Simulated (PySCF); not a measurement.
Relatives of N-methylacetamide: proton affinities (298 K, kJ/mol) at the best site tried

Level of theory: ωB97X-D3(BJ)/def2-TZVP single points in PySCF, grid level 2; every species was optimised with PBE0-D3(BJ)/def2-SVP. Enthalpies at 298.15 K use unscaled PBE0-D3(BJ)/def2-SVP harmonic frequencies.

Starting point: N-methylacetamide, `CNC(C)=O` (C3H7NO), 902 (`CNC(C)=[OH+]`).

| molecule | value | change | site or products |
| --- | --- | --- | --- |
| acetic acid, `CC(=O)O` (C2H4O2) | 801 | -101 | `CC(O)=[OH+]` |
| 3-methyl-2-butanone, `CC(=O)C(C)C` (C5H10O) | 851 | -51 | `CC(=[OH+])C(C)C` |

Gas phase, one low conformer a species, no spin-orbit coupling; the best conformer of a species may have been missed, which can turn small differences round.

Question: How does the value change on going from the starting point to acetone, `CC(C)=O` (C3H6O)?

Answer: It falls by 74 to 828 (`CC(C)=[OH+]`).

Time and hardware: 4 timed runs behind this (inputs of 8 to 16 atoms) took 1.9 to 19 min of wall time each, on one thread of various Arm Neoverse and Intel Xeon processors. The hosts were shared with other jobs, which can slow a run.
